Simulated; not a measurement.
Input (CCSD(T)/aug-cc-pVDZ):

Input:
```yaml
crystal:
  periodic: [false, false, false]
  atoms:
    - {symbol: C, position_ang: [0.61723220, 1.81496136, -0.01180263]}
    - {symbol: C, position_ang: [0.63017707, 0.50244316, -0.00264856]}
    - {symbol: C, position_ang: [-0.56023880, -0.34796635, 0.00166745]}
    - {symbol: C, position_ang: [-0.51540923, -1.68016968, 0.01100151]}
    - {symbol: H, position_ang: [-0.10835360, 2.61332352, -0.01833770]}
    - {symbol: H, position_ang: [1.58697970, -0.01948594, 0.00227373]}
    - {symbol: H, position_ang: [-1.51868680, 0.16047769, -0.00316319]}
    - {symbol: H, position_ang: [0.42761727, -2.21403873, 0.01598836]}
    - {symbol: H, position_ang: [-1.41812403, -2.27588747, 0.01393218]}
basis:
  gaussian:
    orbitals: aug-cc-pVDZ
magnetization: {spin_polarized: true, initial_magnetization: 1}
correlation: {method: ccsd_t, electrons: outside_noble_gas}
```

Output:

```
Functional definition: HF
integrals: 0.55 GiB planned
1375 factors; integrals over basis functions are off by at most 6.6e-4 eV
mean field: 0.67 GiB planned
mean field evaluation 1: about -4194.8752 eV, gradient 2.3e1 eV
mean field evaluation 2: about -4194.8785 eV, gradient 2.3e1 eV
mean field evaluation 4: about -4198.3797 eV, gradient 3.4e0 eV
mean field evaluation 8: about -4198.5627 eV, gradient 7.2e-1 eV
mean field evaluation 16: about -4198.7542 eV, gradient 3.9e-4 eV
mean field evaluation 32: about -4198.7403 eV, gradient 5.1e-1 eV
mean field evaluation 64: about -4198.7542 eV, gradient 2.3e-6 eV
mean field evaluation 96: about -4198.3030 eV, gradient 7.9e-1 eV
mean field evaluation 128: about -4198.4082 eV, gradient 5.6e-1 eV
mean field evaluation 160: about -4198.4836 eV, gradient 7.6e-1 eV
mean field evaluation 192: about -4194.1337 eV, gradient 9.9e-1 eV
mean field evaluation 224: about -4196.1668 eV, gradient 3.9e-4 eV
mean field -4198.75423877 eV, -154.3013722570 hartree, gradient 1.8e-6 eV, S^2 1.234746; 4 other end points of the search recorded, 0 dependent functions left out
determinant -4198.75423877 eV, -154.3013722570 hartree, with singles and doubles -4213.80294846 eV, -154.8544021377 hartree
determinant -4196.16682554 eV, -154.2062865745 hartree, with singles and doubles -4211.10415157 eV, -154.7552231813 hartree
4 core orbitals not correlated
reference -4198.75423877 eV, -154.3013722570 hartree; 11, 10 occupied and 122, 123 virtual orbitals, 1375 factors
second order -13.29768727 eV of doubles, -0.00000000 eV of singles
coupled cluster: 1.58 GiB planned
cycle   1  -15.01230199 eV  change   -4.7e-1 eV  update   2.8e-2
cycle   2  -15.03642716 eV  change   -2.4e-2 eV  update   8.0e-3
cycle   3  -15.04134941 eV  change   -4.9e-3 eV  update   4.2e-3
cycle   4  -15.04489574 eV  change   -3.5e-3 eV  update   2.1e-3
cycle   5  -15.04845428 eV  change   -3.6e-3 eV  update   1.1e-3
cycle   6  -15.05125116 eV  change   -2.8e-3 eV  update   6.1e-4
cycle   7  -15.05251738 eV  change   -1.3e-3 eV  update   2.5e-4
cycle   8  -15.05292961 eV  change   -4.1e-4 eV  update   9.7e-5
cycle   9  -15.05300621 eV  change   -7.7e-5 eV  update   3.5e-5
cycle  10  -15.05300388 eV  change    2.3e-6 eV  update   1.4e-5
coupled cluster: 1.59 GiB planned
perturbative correction -0.62840932 eV, -0.0230936164 hartree
Total energy: -4214.43565196 eV, -154.8776535625 hartree
```

It need not be the lowest isomer of its formula.

The determinant is spin-contaminated: <S^2> is 1.23 against 0.75 for a pure state.
